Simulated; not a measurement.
Molecule: glyoxal, C2H2O2, charge 0, multiplicity 1. 
Coordinates optimised at B3LYP-D3(BJ)/def2-TZVP:
SMILES: O=CC=O
```xyz
6

C      0.0079     0.7617    -0.0144
C     -0.0079    -0.7617     0.0144
O      1.0376     1.3794    -0.0260
H     -0.9919     1.2360    -0.0234
O     -1.0376    -1.3794     0.0260
H      0.9919    -1.2360     0.0234
```

Wanted: vertical electron affinity (to the doublet state of charge -1; a negative value means that the extra electron is unbound and the number depends on the basis; each state is the SCF solution reached for its spin; for the singlet the Hartree-Fock reference is unstable and T1 is 0.016), in eV. Valence correlation only, unless marked. Open shells are spin-unrestricted. Spin-orbit coupling is left out. No relativistic terms. Anions need diffuse functions: aug- sets have them; def2-D sets add few. CBS marks a two-point X^-3 extrapolation of the correlation energy; Hartree-Fock from the larger set. [CCSD(T)-MP2]/basis is that difference in the basis named.

```
level                                                          program  vertical electron affinity (eV)
-------------------------------------------------------------  -------  -------------------------------
PBE/def2-TZVPD                                                 unnamed                             0.91
wB97X-V/def2-TZVPD                                             unnamed                             0.71
B2PLYP/def2-TZVPD                                              unnamed                             0.67
SCS-MP2/aug-cc-pVTZ                                            unnamed                             0.28
RI-MP2/CBS(aug-cc-pVTZ,aug-cc-pVQZ)+[CCSD(T)-MP2]/aug-cc-pVTZ  unnamed                                ?
```

Problem. What belongs in the gaps?

Solution. 
- RI-MP2/CBS(aug-cc-pVTZ,aug-cc-pVQZ)+[CCSD(T)-MP2]/aug-cc-pVTZ, vertical electron affinity (eV): 0.58
